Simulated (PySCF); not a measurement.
A run for PySCF: R-HF/3-21G on LiCl, a point of a bond scan (R = 1.815 Å).

```python
from pyscf import gto, scf, dft, mp
from pyscf.data.elements import chemcore

mol = gto.M(
    atom='''
    Li   -0.00000000   -0.00000000   -1.71432359
    Cl    0.00000000    0.00000000    0.10084256
    ''',
    basis='3-21g',
    charge=0, spin=0, verbose=3, max_memory=1800)
mf = scf.RHF(mol)
mf.conv_tol = 1e-8
mf.max_cycle = 100
mf.kernel()
if not mf.converged:
    mf = mf.newton().run(mf.mo_coeff, mf.mo_occ)
```

Question: Predict the final total energy.

Answer: -464.7709 hartree.
